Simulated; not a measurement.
## Loss of C2H6: C4H8F2 → C2H2F2 + C2H6

Species: C4H8F2 `CCC(F)CF`, singlet; C2H2F2 (1,2-difluoroethene) `F/C=C/F`, singlet; C2H6 (ethane) `CC`, singlet. This is a balance of energies; it says nothing on the path, which may need atoms to shift.

Shapes, held fixed at every level: PBE0-D4/def2-TZVP. Flexible molecules stand in one conformer, not always the lowest. Programs: an electronic-structure code. The zero-point and thermal change to 298 K, harmonic and unscaled (PBE0-D4/def2-TZVP), is -12.2 kJ/mol.

Question: Estimate ΔH(298 K) of this reaction.

Answer: The highest level, CCSD(T)/CBS estimate, gives ΔH(298 K) = +123.1 kJ/mol; the levels span +106.4 to +130.8. The column of differences is taken from that level and isn't an error. No measured value is set beside it here. The CBS estimate extrapolates MP2 from def2-TZVPP and def2-QZVPP and adds CCSD(T) − MP2 in the triple-zeta set, cores frozen. Core time is wall time times threads, on shared x86 and Arm servers, and rough.

| level | kind | ΔH(298 K) (kJ/mol) | less CCSD(T)/CBS estimate | core time (sum over the molecules) |
| --- | --- | --- | --- | --- |
| r2SCAN-D4/def2-TZVPP | meta-GGA | +120.3 | -2.8 | 17 s |
| B3LYP-D4/def2-TZVPP | global hybrid | +106.4 | -16.7 | 21 s |
| r2SCAN0-D4/def2-TZVPP | global hybrid | +130.8 | +7.7 | 19 s |
| MP2/def2-TZVPP | perturbation theory | +129.0 | +5.9 | – |
| CCSD(T)/def2-SVP | coupled cluster or CI | +119.8 | -3.3 | 22 s |
| CCSD(T)/def2-TZVPP | coupled cluster or CI | +119.9 | -3.2 | 13 min |
| CCSD(T)/CBS estimate | coupled cluster or CI | +123.1 | 0.0 | 24 min |

Run times: 18 of the runs behind this (inputs of 6 to 14 atoms) took 0.5 s to 3.1 min of wall time each (median 3 s), on 2 to 4 threads of Intel Xeon 6975P-C or Intel Xeon Platinum 8488C (where recorded). Among them: CCSD(T)/def2-SVP single point (3 runs), 0.5 to 4.7 s each; PBE0-D4/def2-TZVP vibrational analysis (3 runs), 17 s to 2.4 min each. Each time covers all that its run computed. Some hosts were shared, and the program was a development build.
